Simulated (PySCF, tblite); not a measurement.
Isomers of C5H10N (doublet state), one GFN2-xTB conformer each. Single-point energies are computed at B3LYP/pcH-1 (PySCF, gas phase, no added dispersion term), electronic only. GFN2-xTB treats the open shell by occupation alone, and not every SCF solution was tested for stability.

Question: Rank them by B3LYP/pcH-1 energy, lowest first (kcal/mol).
A. `[CH3:1][C@@H:2]1[CH2:3][CH2:4][CH:5][NH:6]1` (doublet state) with C1–C2–C3–C4 -153°, C2–C3–C4–C5 30°, C3–C4–C5–N6 -17°, C4–C5–N6–C2 -5°
B. `[CH2:1][N:2]([CH:3]=[CH2:4])[CH2:5][CH3:6]` (doublet state) with H–C1–N2–C3 5° and 174°, C1–N2–C3–C4 175°, C1–N2–C5–C6 -91°
C. `[CH2:1]=[C:2][CH2:3][CH2:4][CH2:5][NH2:6]` (doublet state) with C1–C2–C3–C4 2°, C2–C3–C4–C5 173°, C3–C4–C5–N6 69°, C4–C5–N6–H -67° and 174°
D. `[CH3:1][CH2:2][N:3]1[CH2:4][CH:5][CH2:6]1` (doublet state) with C1–C2–N3–C4 178°
E. `[CH3:1][NH:2][CH:3][CH:4]1[CH2:5][CH2:6]1` (doublet state) with C1–N2–C3–C4 159°, N2–C3–C4–C5 -161°
F. `[CH3:1][N:2]1[CH2:3][CH:4][CH2:5][CH2:6]1` (doublet state) with C1–N2–C3–C4 -156°, N2–C3–C4–C5 9°, C3–C4–C5–C6 13°, C4–C5–C6–N2 -30°
G. `[CH3:1][C@@H:2]1[CH2:3][CH2:4][CH2:5][N:6]1` (doublet state) with C1–C2–C3–C4 -152°, C2–C3–C4–C5 30°, C3–C4–C5–N6 -25°, C4–C5–N6–C2 9°
H. `[CH2:1]/[CH:2]=[CH:3]/[N:4]([CH3:5])[CH3:6]` (doublet state) with H–C1–C2–C3 -179° and 1°, C2–C3–N4–C5 -8°

Answer: A (0.0), G (1.7), H (6.0), F (13.1), B (13.6), E (23.4), C (29.7), D (34.9).

As drawn, the lowest has an N–H bond, which the highest lacks; the highest has a four-membered ring, which the lowest lacks. Neighbours under 5.0 kcal/mol apart (C[C@@H]1CC[CH]N1 and C[C@@H]1CCC[N]1; C[C@@H]1CCC[N]1 and [CH2]/C=C/N(C)C; CN1C[CH]CC1 and [CH2]N(C=C)CC) can change places with a better method, another conformer or zero-point energy. GFN2-xTB itself gives, in the same order: 1.4, 0.0, 11.2, 9.3, 17.9, 23.4, 50.7, 27.6. GFN2-xTB puts C[C@@H]1CCC[N]1 lowest instead; measured from each level's own lowest isomer, the values differ by up to 21.0 kcal/mol (C=[C]CCCN: 50.7 against 29.7).

What happens when harmonic zero-point energies from GFN2-xTB frequencies are added?

| SMILES | ZPE (kcal/mol) | electronic (kcal/mol) | with ZPE (kcal/mol) |
| --- | --- | --- | --- |
| C[C@@H]1CC[CH]N1 | 88.0 | 0.0 | 0.0 |
| C[C@@H]1CCC[N]1 | 88.1 | 1.7 | 1.8 |
| [CH2]/C=C/N(C)C | 85.8 | 6.0 | 3.9 |
| CN1C[CH]CC1 | 86.7 | 13.1 | 11.8 |
| [CH2]N(C=C)CC | 85.8 | 13.6 | 11.4 |
| CN[CH]C1CC1 | 86.7 | 23.4 | 22.1 |
| C=[C]CCCN | 85.9 | 29.7 | 27.6 |
| CCN1C[CH]C1 | 86.5 | 34.9 | 33.5 |

The zero-point energies span 2.3 kcal/mol. The lowest isomer stays, but the order above it changes.

Wall time of the runs with 16 atoms in the input: PySCF (8 runs), 31 s to 1.7 min each. They ran on one thread of various AMD EPYC, Arm Neoverse and Intel Xeon processors. The hosts were shared with other jobs, which can slow a run.
